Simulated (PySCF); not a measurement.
Choosing a molecule for a target property.

Species are written as SMILES; each is one conformer at its optimised geometry, gas phase, non-relativistic unless stated; the electronic structure was computed with PySCF and density fitting.

Dipoles, sizes and rotational constants follow the conformer. The torsions of the flexible species, by atom-mapped SMILES:
- `[CH:1]1=[CH:2][O:3][C:4]([c:5]2[cH:6][cH:7][cH:8][o:9]2)=[CH:10][CH2:11]1`: O3–C4–C5–C6 0°
- `[CH2:1]=[C:2]([CH3:3])[C:4]1=[CH:5][CH:6]=[CH:7][C:8](=[O:9])[C:10]1=[O:11]`: C1–C2–C4–C5 156°
- `[CH2:1]=[CH:2]/[CH:3]=[C:4](/[C:5](=[O:6])[F:7])[C:8]([F:9])([F:10])[F:11]`: C1–C2–C3–C4 179°, C3–C4–C5–O6 180°, C3–C4–C8–F9 -118°
- `[CH2:1]=[CH:2][S:3][CH2:4][O:5][Si:6]([CH3:7])([CH3:8])[CH3:9]`: C1–C2–S3–C4 -8°, C2–S3–C4–O5 67°, S3–C4–O5–Si6 60°, C4–O5–Si6–C7 51°
- `[OH:1][CH2:2][c:3]1[cH:4][cH:5][c:6]2[o:7][cH:8][cH:9][c:10]2[cH:11]1`: O1–C2–C3–C4 102°, H–O1–C2–C3 -55°
- `[CH2:1]=[C:2]([CH3:3])[P@@:4](=[O:5])([OH:6])[c:7]1[cH:8][cH:9][o:10][cH:11]1`: C1–C2–P4–O5 9°, C2–P4–C7–C8 -72°, H–O6–P4–C2 -137°
- `[CH3:1][CH2:2][P:3]1[C:4]([SiH3:5])=[C:6]1[O:7][CH3:8]`: C1–C2–P3–C4 -83°, C4–C6–O7–C8 -179°

Question: Wanted: HOMO–LUMO gap between 4 eV and 5.2 eV (PBE0/pcSseg-1) and HOMO energy above -6.5 eV (PBE0/pcSseg-1), at GFN2-xTB geometries. Which candidate meets both?
A. `C=C(C)[P@@](=O)(O)c1ccoc1`
B. `OCC1=CC=C2OC=CC2=C1`
C. `C1=COC(c2ccco2)=CC1`
D. `C=C/C=C(/C(=O)F)C(F)(F)F`
E. `C1=CC=C(C(C1=O)=O)C(=C)C`
F. `CCP1C([SiH3])=C1OC`
G. `C=CSCO[Si](C)(C)C`

Answer: C. Computed values:
```csv
species,HOMO–LUMO gap,HOMO energy
C1=CC=C(C(C1=O)=O)C(=C)C,3.25 eV,-6.92 eV
C1=COC(c2ccco2)=CC1,5.11 eV,-5.87 eV
C=C/C=C(/C(=O)F)C(F)(F)F,5.27 eV,-8.28 eV
OCC1=CC=C2OC=CC2=C1,5.84 eV,-6.65 eV
CCP1C([SiH3])=C1OC,6.10 eV,-6.18 eV
C=C(C)[P@@](=O)(O)c1ccoc1,6.44 eV,-7.09 eV
C=CSCO[Si](C)(C)C,6.56 eV,-6.39 eV
```

Question: Wanted: dipole moment between 0.1 D and 1 D (PBE0/pcSseg-1) and smallest rotational constant below 0.68 GHz (GFN2-xTB), at GFN2-xTB geometries. Which candidate meets both?
A. `C1=COC(C2=CCC=CO2)=C1`
B. `C/C=C/C`
C. `C=C(C1C(=O)C(=O)C=CC=1)C`
D. `O(C)C1=C([SiH3])P1CC`

Answer: A. Computed values:
```csv
species,dipole moment,smallest rotational constant
C/C=C/C,0.00 D,3.563 GHz
C1=COC(C2=CCC=CO2)=C1,0.26 D,0.586 GHz
O(C)C1=C([SiH3])P1CC,2.22 D,0.705 GHz
C=C(C1C(=O)C(=O)C=CC=1)C,5.36 D,0.654 GHz
```

Run times: 8 timed runs behind this (PBE0/pcSseg-1 NMR shielding; inputs of 12 to 23 atoms) needed 6.3 s to 3.8 min of wall time each (median 57 s), on one thread of Arm Neoverse V1 or Intel Xeon at 2.5 GHz (where recorded). Some hosts were shared with other jobs.
